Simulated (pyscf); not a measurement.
Four-centre exchange: HO–Zn–Cl + ammonia (NH₃) → HO–Zn–Cl + ammonia (NH₃)

Gas phase, singlet surface, charge 0. Bonds broken: O1–H6, H4–N5. Bonds formed: O1–H4, N5–H6. Single points on ωB97X-D3(BJ)/def2-SVP structures (PySCF, gas phase).

Transition state (Å):

```xyz
8

O      0.4347    -0.2724     0.1140
Zn     1.5589     0.9180    -0.4547
Cl     2.9207     2.3789    -1.1516
H     -0.9552    -0.6894    -0.0775
N     -1.6191    -0.8371     0.8384
H     -0.5838    -0.4688     1.1455
H     -2.4025    -0.1998     0.9614
H     -1.8539    -1.7968     1.0823
```

One imaginary mode, 1586i cm⁻¹; descent along it reached the two sides named, in the forms told below.

```
bond   change  reactant side (Å)  saddle  product side
-----  ------  -----------------  ------  ------------
O1–H6  breaks              0.977   1.463           3.4
H4–N5  breaks              1.021   1.141         1.948
O1–H4   forms                3.4   1.464         0.977
N5–H6   forms              1.948   1.141         1.020
```

Electronic energies relative to the separated reactants (kJ/mol):

```csv
level,barrier,reaction energy,reverse barrier
ωB97X-D3(BJ)/def2-TZVP,153.8,0.0,153.8
PBE/def2-TZVP,115.6,0.0,115.6
r²SCAN/def2-TZVP,129.5,0.0,129.5
B3LYP-D3(BJ)/def2-TZVP,139.9,0.0,139.9
PBE0-D3(BJ)/def2-TZVP,135.3,0.0,135.3
M06-2X/def2-TZVP,152.7,0.0,152.7
ωB97M-D3(BJ)/def2-TZVP,150.6,0.0,150.6
HF/def2-TZVP,234.7,0.0,234.7
```

With ωB97M-D3(BJ)/def2-TZVP energies and thermal terms (ideal gas, 1 atm, RRHO with modes under 100 cm⁻¹ raised to 100, one conformer, R ln 2 for chiral ones without a mode under 150 cm⁻¹), in kJ/mol:

```csv
T (K),ΔH‡,ΔG‡,ΔH,ΔG
298,144.6,186.5,0.0,0.0
600,144.1,229.4,0.0,0.0
900,146.1,271.6,0.0,0.0
1200,149.2,313.0,0.0,0.0
```

On the reactant side the descent ends in a complex (not fully relaxed), 30.9 kJ/mol under the separated species and 184.7 kJ/mol under the saddle at ωB97X-D3(BJ)/def2-TZVP. On the product side the descent ends in a complex, 31.0 kJ/mol under the separated species and 184.7 kJ/mol under the saddle at ωB97X-D3(BJ)/def2-TZVP. The same reactants have a lower exit, to H₂O + H₂N–Zn–Cl (highest point, the separated products, at +21.4 kJ/mol at ωB97M-D3(BJ)/def2-TZVP, against +150.6 kJ/mol here). One saddle was located; it need not be the lowest between these sides. Elements up to Kr have no core potential and no relativistic terms here.
